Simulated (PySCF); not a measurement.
# S2F2 (Difluorodisulfane): PBE/STO-6G

Aim: the vertical ionisation energy of S2F2 (Difluorodisulfane) at PBE/STO-6G, from 2 runs. 

The calculation is run with PySCF 2.14.0.

17 further runs of the same task are left out: 5 that didn't finish, 12 set aside as unsound or not needed.

**1. Starting point**

The species is S2F2 (4 atoms), meant as a singlet with charge 0. SMILES: `FSSF`. The coordinates come from a GFN2-xTB relaxation.

Bond lengths: F1–S2 1.695 Å, S2–S3 1.921 Å, S3–F4 1.694 Å. Angles: F1–S2–S3 106.1°, S2–S3–F4 105.9°.

**2. The energy at PBE/STO-6G**

Contents of input.xyz:

```xyz
4
F2S2
F     -1.807340    -0.221690    -0.627860
S     -0.459150     0.805490    -0.623660
S      1.055580    -0.303530    -0.217800
F      1.210900    -0.280260     1.469320
```

Contents of input.py:

```python
from pyscf import gto, dft

system = gto.M(
    atom='input.xyz',
    verbose=3,
    max_memory=1860,
    charge=0,
    basis='sto-6g',
)

mf = dft.RKS(system, xc='pbe')
mf.grids.level = 5
mf.conv_tol = 1e-10
mf.kernel()
if not mf.converged:
    mf = mf.newton().run(mf.mo_coeff, mf.mo_occ)

e_tot = mf.e_tot
print('E(%s) = %.9f' % ('PBE', e_tot))
```

On the command line:

```bash
OMP_NUM_THREADS=1 python input.py
```

What it wrote:

```text
converged SCF energy = -991.60314554526
E(PBE) = -991.603145545
```

Wall time 5.7 s (1 thread of Intel Xeon 6975P-C (Granite Rapids), shared host); peak memory 0.23 GiB.

**3. The doublet cation, same level**

Contents of job.py:

```python
from pyscf import gto, dft

mol = gto.Mole()
mol.atom = '''
F     -3.415378    -0.418933    -1.186483
S     -0.867668     1.522155    -1.178547
S      1.994757    -0.573589    -0.411582
F      2.288269    -0.529615     2.776612
'''
mol.max_memory = 1860
mol.verbose = 3
mol.charge = 1
mol.spin = 1
mol.unit = 'bohr'
mol.basis = 'sto-6g'
mol.build()

myscf = dft.UKS(mol)
myscf.xc = 'pbe'
myscf.grids.level = 5
myscf.conv_tol = 1e-10
myscf.kernel()
if not myscf.converged:
    myscf = myscf.newton().run(myscf.mo_coeff, myscf.mo_occ)

e_tot = myscf.e_tot
print('E(%s) = %.9f' % ('PBE', e_tot))
```

On the command line:

```bash
OMP_NUM_THREADS=1 python job.py
```

What it wrote:

```text
SCF not converged.
SCF energy = -991.368272127339 after 50 cycles  <S^2> = 0.75371068  2S+1 = 2.0037072
converged SCF energy = -991.36827218638  <S^2> = 0.75371067  2S+1 = 2.0037072
E(PBE) = -991.368272186
```

Wall time 30 s (1 thread of Intel Xeon 6975P-C (Granite Rapids), shared host); peak memory 0.41 GiB.

**4. Results**

Level: PBE/STO-6G.

| quantity | value |
| --- | --- |
| singlet S2F2: total energy | -991.60315 Eh |
| singlet S2F2: dipole moment | 0.49 D |
| singlet S2F2: HOMO energy | -1.93 eV |
| singlet S2F2: LUMO energy | 2.56 eV |
| singlet S2F2: HOMO–LUMO gap | 4.49 eV |
| doublet cation: total energy | -991.36827 Eh |
| doublet cation: HOMO energy (highest over α and β) | -10.84 eV |
| doublet cation: LUMO energy (lowest over α and β) | -10.80 eV |
| doublet cation: ⟨S²⟩ | 0.754 |
| vertical ionisation energy (to the doublet cation) | 6.391 eV |

Removing an electron at fixed nuclei costs 6.39 eV (147 kcal/mol). −ε(HOMO) before ionisation, 1.93 eV, is 4.46 eV below this ionisation energy. In a minimal basis such a difference can be off by several eV, whatever the method. Mulliken charges (singlet S2F2) run from -0.15 on F4 to +0.15 on S3; they depend strongly on the basis.
